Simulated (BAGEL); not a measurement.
# CASPT2(17,12)/6-31G(d) (density fitting with cc-pvqz-jkfit, spherical functions) run of AlCl2 (SMILES [Cl][Al][Cl])

Aim: the energy change on altering one bond length of AlCl2 at CASPT2(17,12)/6-31G* (density fitting with cc-pvqz-jkfit, spherical functions), from 2 runs. 

Program for the calculation: BAGEL 1.2.2.

1 further run of the same task is left out (set aside as unsound or not needed).

**1. The molecule**

AlCl2 has 3 atoms, charge 0, and is taken as a doublet. As SMILES, `[Cl][Al][Cl]`. The shape is that of a PBE0-D4/def2-TZVP optimisation.

Bond lengths: Cl1–Al2 2.102 Å, Al2–Cl3 2.102 Å. Angles: Cl1–Al2–Cl3 118.9°.

**2. A single-point energy at CASPT2(17,12)/6-31G(d) (density fitting with cc-pvqz-jkfit, spherical functions)**

Input file caspt2.json:

```json
{ "bagel" : [

{
  "title" : "molecule",
  "basis" : "6-31gs.json",
  "df_basis" : "cc-pvqz-jkfit",
  "angstrom" : "true",
  "geometry" : [
    { "atom" : "Cl", "xyz" : [    1.374800,    0.868300,    0.838700 ] },
    { "atom" : "Al", "xyz" : [   -0.432100,    0.520700,   -0.177200 ] },
    { "atom" : "Cl", "xyz" : [   -0.953600,   -1.453800,   -0.674700 ] }
  ]
},
{ "title" : "hf", "charge" : 1 },
{ "title" : "casscf", "nstate" : 1, "nact" : 12, "nclosed" : 15, "nspin" : 1, "maxiter" : 200, "natocc" : "true" },
{ "title" : "print", "file" : "orbitals.molden", "orbitals" : "true" },
{ "title" : "smith", "method" : "caspt2", "ms" : "true", "xms" : "true", "sssr" : "true", "shift" : 0.0, "ncore" : 15 }

]}
```

The basis set 6-31G* is read from a file made from the Basis Set Exchange's data (not shown).

Launch:

```
BAGEL_NUM_THREADS=1 BAGEL caspt2.json > caspt2.out
```

The log of the run:

```text
* using 1 threads per process

  ===============================================================
  ===============================================================

  *** Geometry ***

  { "atom" : "Cl", "xyz" : [      2.597995,      1.640849,      1.584913 ] },
  { "atom" : "Al", "xyz" : [     -0.816551,      0.983980,     -0.334859 ] },
  { "atom" : "Cl", "xyz" : [     -1.802043,     -2.747284,     -1.274998 ] },

  Number of auxiliary basis functions:      444

  Since a DF basis is specified, we compute 2- and 3-index integrals:
    o Being stored without compression. Storage requirement is 0.010 GB

  Number of basis functions:       54
  Number of electrons      :       47

    * METHOD: MOLECULE                             0.15

  *** RHF ***

  === Nuclear Repulsion ===
   153.5261948265

      * DIIS with orbital gradients will be used.

  === RHF iteration (6-31gs.json) ===
      0      -1160.58747729          0.01177481           0.04
      1      -1160.64707100          0.00583559           0.04
      2      -1160.65970178          0.00084170           0.04
      3      -1160.66027359          0.00018691           0.04
      4      -1160.66030441          0.00006297           0.04
      5      -1160.66030885          0.00002759           0.04
[... 4 lines of this table left out ...]
     10      -1160.66031010          0.00000002           0.04
     11      -1160.66031010          0.00000001           0.04
    * SCF iteration converged.

    * Permanent dipole moment:
           (    1.459687,    -1.847581,     0.588680) a.u.

    * METHOD: HF                                   0.54

  ---------------------------
      CASSCF calculation
  ---------------------------

    * nstate   :      1
    * nclosed  :     15
    * nact     :     12
    * nvirt    :     27
  === CASSCF iteration (6-31gs.json) ===

    * Using the second-order algorithm

      0  0     -1160.97966586     1.13e-02      2.93

      1  0     -1161.00315094     1.47e-03      3.32

      2  0     -1161.01439936     6.16e-04      3.26

[... 81 lines of this table left out ...]

     44  0     -1161.02422478     7.92e-09      3.10

    * Second-order optimization converged. *

     guess   0:   closed 11111111....         open ........1...

  === FCI iteration ===

      0  0     -1160.98388628     8.42e-04      0.16
      1  0     -1161.02242869     1.95e-04      0.16
      2  0     -1161.02410742     4.78e-05      0.16
      3  0     -1161.02421120     1.62e-05      0.16
      4  0     -1161.02422368     4.65e-06      0.16
      5  0     -1161.02422465     1.40e-06      0.16
[... 8 lines of this table left out ...]
     14  0     -1161.02422478     1.14e-10      0.16
     15  0 *   -1161.02422478     3.39e-11      0.15

     * ci vector, state   0, <S^2> = 0.7500
       22222222a...     0.9889825481
       222222.2a..2     0.0550417590
       2222222.a2..     0.0518028281

    * METHOD: CASSCF                             141.71

    * METHOD: PRINT                                0.00

  === SMITH program ===

    * freezing 15 orbitals

    * Approximate memory requirement for SMITH calulation per MPI process:
      o Storage requirement for T-amplitude, lambda, and residual is 0.00 GB
      o Storage requirement for MO integrals is 0.00 GB
    * Calculating and saving rdm4f

    * Third and Fock-weighted fourth order RDM ( 1, 1) evaluation
      will be done with 2 passes

    * Zeroth order energy : state  0      -10.6017237514

    * CASPT2 iteration is performed using redundant basis

      ---- iteration ----

        0    -0.24955518     0.00880532      1.05
        1    -0.25154700     0.00124529      1.00
        2    -0.25161602     0.00017360      1.02
        3    -0.25161789     0.00004073      1.02
        4    -0.25161804     0.00000708      1.02
        5    -0.25161805     0.00000166      0.99
        6    -0.25161805     0.00000032      1.00

      -------------------

    * CASPT2 energy : state  0    -1161.2758428223
        reference weight              0.9116942602

    * METHOD: SMITH                               83.09

  ===============================================================
```

It took 3.8 min on 1 thread of Arm Neoverse V2, shared host; peak memory 13 GiB.

**3. The distorted shape at the same level**

Input file input.json:

```json
{ "bagel" : [

{
  "title" : "molecule",
  "basis" : "6-31gs.json",
  "df_basis" : "cc-pvqz-jkfit",
  "angstrom" : true,
  "geometry" : [
    { "atom" : "Cl", "xyz" : [    1.916868,    0.972580,    1.143469 ] },
    { "atom" : "Al", "xyz" : [   -0.432100,    0.520700,   -0.177200 ] },
    { "atom" : "Cl", "xyz" : [   -0.953600,   -1.453800,   -0.674700 ] }
  ]
},
{
  "title" : "hf",
  "charge" : 1
},
{
  "title" : "casscf",
  "nstate" : 1,
  "nact" : 12,
  "nclosed" : 15,
  "nspin" : 1,
  "maxiter" : 200,
  "natocc" : true
},
{
  "title" : "print",
  "file" : "orbitals.molden",
  "orbitals" : true
},
{
  "title" : "smith",
  "method" : "caspt2",
  "ms" : true,
  "xms" : true,
  "sssr" : true,
  "shift" : 0.0,
  "ncore" : 15
}

]}
```

The basis set 6-31G* is read from a file made from the Basis Set Exchange's data (not shown).

Launch:

```
BAGEL_NUM_THREADS=1 BAGEL input.json > input.out
```

The log of the run:

```text
* using 1 threads per process

  ===============================================================
  ===============================================================

  *** Geometry ***

  { "atom" : "Cl", "xyz" : [      3.622356,      1.837910,      2.160843 ] },
  { "atom" : "Al", "xyz" : [     -0.816551,      0.983980,     -0.334859 ] },
  { "atom" : "Cl", "xyz" : [     -1.802043,     -2.747284,     -1.274998 ] },

  Number of auxiliary basis functions:      444

  Since a DF basis is specified, we compute 2- and 3-index integrals:
    o Being stored without compression. Storage requirement is 0.010 GB

  Number of basis functions:       54
  Number of electrons      :       47

    * METHOD: MOLECULE                             0.15

  *** RHF ***

  === Nuclear Repulsion ===
   135.0672781497

      * DIIS with orbital gradients will be used.

  === RHF iteration (6-31gs.json) ===
      0      -1160.45614498          0.01373142           0.04
      1      -1160.53127120          0.00950915           0.04
      2      -1160.57278274          0.00143719           0.04
      3      -1160.57488570          0.00057310           0.04
      4      -1160.57524233          0.00021164           0.04
      5      -1160.57531703          0.00008270           0.04
[... 9 lines of this table left out ...]
     15      -1160.57532706          0.00000001           0.04
     16      -1160.57532706          0.00000000           0.04
    * SCF iteration converged.

    * Permanent dipole moment:
           (    1.977330,    -1.578779,     0.898162) a.u.

    * METHOD: HF                                   0.71

  ---------------------------
      CASSCF calculation
  ---------------------------

    * nstate   :      1
    * nclosed  :     15
    * nact     :     12
    * nvirt    :     27
  === CASSCF iteration (6-31gs.json) ===

    * Using the second-order algorithm

      0  0     -1160.93740243     1.05e-02      3.65

      1  0     -1160.96291921     1.10e-03      3.84

      2  0     -1160.96918298     4.28e-04      3.82

[... 53 lines of this table left out ...]

     30  0     -1160.97837181     8.89e-09      3.54

    * Second-order optimization converged. *

     guess   0:   closed 11111111....         open ........1...

  === FCI iteration ===

      0  0     -1160.92894878     8.33e-04      0.16
      1  0     -1160.97470078     2.34e-04      0.16
      2  0     -1160.97790162     8.08e-05      0.16
      3  0     -1160.97830403     2.89e-05      0.16
      4  0     -1160.97835632     1.26e-05      0.16
      5  0     -1160.97836829     5.54e-06      0.16
[... 11 lines of this table left out ...]
     17  0     -1160.97837181     2.79e-10      0.16
     18  0 *   -1160.97837181     9.31e-11      0.15

     * ci vector, state   0, <S^2> = 0.7500
       22222222a...     0.9788268764
       2222222.a2..     0.1003333052
       2222222aba..    -0.0727879207
       2222222.2a..    -0.0647215162
       222222.2a.2.     0.0563588287

    * METHOD: CASSCF                             116.17

    * METHOD: PRINT                                0.00

  === SMITH program ===

    * freezing 15 orbitals

    * Approximate memory requirement for SMITH calulation per MPI process:
      o Storage requirement for T-amplitude, lambda, and residual is 0.00 GB
      o Storage requirement for MO integrals is 0.00 GB
    * Calculating and saving rdm4f

    * Third and Fock-weighted fourth order RDM ( 1, 1) evaluation
      will be done with 2 passes

    * Zeroth order energy : state  0      -10.2083564710

    * CASPT2 iteration is performed using redundant basis

      ---- iteration ----

        0    -0.24604201     0.00742044      0.99
        1    -0.24766424     0.00111096      1.00
        2    -0.24773132     0.00016947      1.00
        3    -0.24773405     0.00004541      0.99
        4    -0.24773432     0.00000911      1.00
        5    -0.24773433     0.00000248      1.00
        6    -0.24773433     0.00000049      1.00

      -------------------

    * CASPT2 energy : state  0    -1161.2261061466
        reference weight              0.9112092437

    * METHOD: SMITH                               79.31

  ===============================================================
```

Wall time 3.3 min (1 thread of Arm Neoverse V2, shared host); peak memory 13 GiB.

**4. Results**

At CASPT2(17,12)/6-31G* (density fitting with cc-pvqz-jkfit, spherical functions), 15 core orbitals frozen:

| quantity | value |
| --- | --- |
| first shape: total energy | -1161.27584 Eh |
| distorted shape: total energy | -1161.22611 Eh |
| energy change with the Cl1–Al2 bond stretched from 2.102 to 2.732 Å | 1.353 eV |

With the Cl1–Al2 bond stretched from 2.102 to 2.732 Å the energy rises by 1.35 eV (31 kcal/mol). The first shape isn't relaxed at this level, so the change isn't measured from a minimum.
